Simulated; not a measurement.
The same path of CH4BF (7 atoms, charge 0, multiplicity 1) was run twice with different band settings. Lost on the way: B1–C2, B1–H6. Made: C2–H6.

All numbers below come from an electronic-structure code, RKS r2SCAN-D4/6-31G*.

Relaxed end points:

```xyz
7
Properties=species:S:1:pos:R:3
B 0.456 0.012 0.040
C 0.796 -0.014 1.562
H -0.068 -0.207 2.206
H 1.570 -0.769 1.766
H 1.249 0.945 1.857
H 1.283 0.174 -0.821
F -0.800 -0.142 -0.379
```

```xyz
7
Properties=species:S:1:pos:R:3
B -0.565 0.187 -1.370
C 1.262 -0.138 1.589
H 0.377 -0.746 1.793
H 2.015 -0.319 2.361
H 0.985 0.920 1.590
H 1.673 -0.407 0.611
F -1.261 0.503 -0.345
```

Common settings: spring 5.0 eV/Å²; optimiser quadratic models (default); start path through a guess of the saddle point; force threshold 0.05 eV/Å; iteration limit 60; end points relaxed.

| run | movable images | climbing image |
| --- | --- | --- |
| 1 | 5 | yes |
| 2 | 4 | no |

Q: What does each run give, and how far can it be trusted?

A: Run 1: converged after 17 iterations, highest image 4.491 eV above the first end. Neighbouring images differ by up to 3.5 eV, so the band resolves the path poorly. A vibrational analysis at the climbing image gives one clearly imaginary mode, 1468i cm⁻¹: a first-order saddle point.
Run 2: converged after 11 iterations, highest image 3.501 eV above the first end. Neighbouring images differ by up to 3.1 eV, so the band resolves the path poorly. No image climbed, so the highest image needn't sit at the top of the path.
The orbitals stay closed-shell, which can raise the energy where a bond breaks towards radicals; this wasn't checked here.

Wall time of the runs: r2SCAN-D4/6-31G* relaxation (2 runs, 7 atoms), 15 to 25 s each; r2SCAN-D4/6-31G* vibrational analysis, 48 s; r2SCAN-D4/6-31G* path search (2 runs, 7 atoms), 92 s to 2.8 min each. They ran on one thread of Arm Neoverse V2. Launch command: `dft run input.yaml --threads 1 --pin off --max-ram 2048MiB --backend cpu --events-out ev --progress --plain --runs-dir out`. The times give a sense of scale, and aren't a controlled comparison. The hosts were shared, and the program was a development build.
